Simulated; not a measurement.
# Reading a saddle point

A first-order saddle point of SiNH4Cl, closed shell, PBE0-D4/def2-TZVP, with one imaginary mode of 137i cm⁻¹:

Si1  (-0.176, 0.433, 0.842)
Cl2  (1.044, -2.141, -0.745)
N3  (-0.219, 0.350, -0.770)
H4  (0.270, -0.644, -1.070)
H5  (-0.739, 1.622, 1.519)
H6  (0.408, -0.639, 1.650)
H7  (-0.589, 1.020, -1.425)
(Å)

Basis: def2-TZVPP and def2-QZVPP; cores frozen in the correlated methods. Extrapolation: Hartree–Fock as exp(−7.88 √X), correlation as X^−2.97.

(1) Which contacts change along the imaginary mode, and what lies on either side? (Judge from chemistry; the calculation decides.)

(2) Which side is lower, and how far does the saddle lie above each? (To be estimated.)

The T1 diagnostic stays at or below 0.018.

## Answers

(1) The calculation gives: The step is SiNH₄Cl ([NH2][SiH2][Cl]) → SiNH₃ ([NH][SiH2]) + HCl, with the molecules in contact on both sides. Shortening one way: Cl2–H4; lengthening the same way: Si1–Cl2, N3–H4.
| pair | one side (Å) | saddle (Å) | other side (Å) |
| --- | --- | --- | --- |
| Cl2–H4 | 3.59 | 1.72 | 1.36 |
| Si1–Cl2 | 2.07 | 3.26 | 3.94 |
| N3–H4 | 1.01 | 1.15 | 1.60 |

(2) The calculation gives: The side with Si1–Cl2, N3–H4 short is lower by 3.069 eV; the saddle lies 3.177 eV above it and 0.108 eV above the other (CCSD(T) at an estimated basis limit (MP2 extrapolated from triple and quadruple zeta, plus CCSD(T) − MP2 in triple zeta); electronic energies).

Labels in which every atom is bracketed show which atoms are joined, not bond orders.

For scale, one of the runs: CCSD(T)/def2-TZVPP, 171 basis functions, launched by `dft run in.yaml --threads 2 --pin off --events-out ev --progress --plain --max-ram 4352MiB`. The run took 26 s on 2 CPU threads of an Arm Neoverse V2 (shared host), with 1.4 GiB of host memory at its peak.
